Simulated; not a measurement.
Two isomers of C3H5NS: A = `C=C=NCS`, B = `C#CSCN`.

Gas-phase electronic energies from the program, PBE0-D4/def2-TZVP geometries. CCSD(T)/CBS adds triple-zeta CCSD(T) − MP2 to the extrapolated MP2 energy (def2 sets, frozen cores). DFT in def2-TZVPP. One conformer a species, not always the lowest.

**Question.** Which isomer does CCSD(T)/CBS put lower? Give the gap. (An estimate is asked.)

**Answer.** The program gave: A, by 23.4 kJ/mol.

**Question.** Give E(B) − E(A) in kJ/mol with HF/def2-TZVPP, CCSD(T)/def2-TZVPP, ωB97M-V, PBE0-D4, B2PLYP, MP2/def2-TZVPP, CCSD/def2-TZVPP. (Estimate.)

**Answer.** Computed: HF/def2-TZVPP 43.3, CCSD(T)/def2-TZVPP 29.9, ωB97M-V 35.1, PBE0-D4 39.9, B2PLYP 34.1, MP2/def2-TZVPP 17.5, CCSD/def2-TZVPP 31.3. None reverses the order clearly.

Largest T1 diagnostic: 0.013.

In def2-TZVPP, CCSD(T) changes the Hartree–Fock value by −13.5 kJ/mol (the triples alone add −1.5 kJ/mol) and MP2 changes it by −25.8 kJ/mol.

Wall times of runs on species here (10 atoms): PBE0-D4/def2-TZVPP single point (2 runs), 3 to 3.1 s each; PBE0-D4/def2-TZVP vibrational analysis, 2.4 min. They ran on 4 threads of Arm Neoverse V1 (where recorded). Some hosts were shared, so the times are rough. The program was a development build.
